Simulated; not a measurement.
Program: an electronic-structure code. Geometries: PBE0-D4/def2-TZVP. ΔE: electronic, gas phase. CCSD(T)/CBS is the MP2 limit (def2-TZVPP, def2-QZVPP) plus CCSD(T) − MP2 in def2-TZVPP, frozen cores. This one scheme is used for every species. DFT in def2-TZVPP. One conformer a species, not always the lowest.

Consider the substitution at a C–C bond: `CC(=N)O` + `NCN` → `CNCN` + `N=CO`.

```json
{"species": "`CC(=N)O`", "r2SCAN0-D4 energy (Eh)": "-209.14493"}
{"species": "`NCN`", "r2SCAN0-D4 energy (Eh)": "-151.16848"}
{"species": "`CNCN`", "r2SCAN0-D4 energy (Eh)": "-190.45931"}
{"species": "`N=CO`", "r2SCAN0-D4 energy (Eh)": "-169.83322"}
```

Q: Work out ΔE.

A: ΔE = (-190.45931) + (-169.83322) − (-209.14493) − (-151.16848) = 0.02088 Eh = +0.57 eV. CCSD(T)/CBS gives +0.55 eV.

Largest T1 diagnostic among the species: 0.014.

Leaving LDA and LC-ωPBE aside and taking each functional with its dispersion term where it has one, the values, not all of them listed here, spread over 0.08 eV, from BLYP-D4 to r2SCAN0-D4. From BLYP to BHLYP (50 % exact exchange), in def2-TZVPP and without D4, ΔE moves by +0.04 eV.

Wall times of runs on species here (6 to 12 atoms): BLYP-D4/def2-TZVPP single point (4 runs), 0.75 to 3 s each; CCSD(T)/def2-QZVPP single point, 9.2 min. They ran on 2 threads of Arm Neoverse V1 or Arm Neoverse V2. The hosts were shared, and the program was a development build.
